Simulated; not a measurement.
Results of rVV10 (PAW) for bcc Ca (high-temperature phase).

Numerical settings: plane-wave cutoff 500 eV, scalar-relativistic PAW data made under PBE.

Computed at the level's own relaxed cell.

Task: Predict the volume per atom and lattice parameter a.

Result: 
- volume per atom = 40.62 Å³/atom
- lattice parameter a = 4.331 Å

Note: symmetry holds this phase in the static calculation, where it need not be a minimum.

The computed numbers hold no vibrational or temperature effects.

Cost on a shared machine: very roughly 17 core-seconds.

The program is an electronic-structure code.
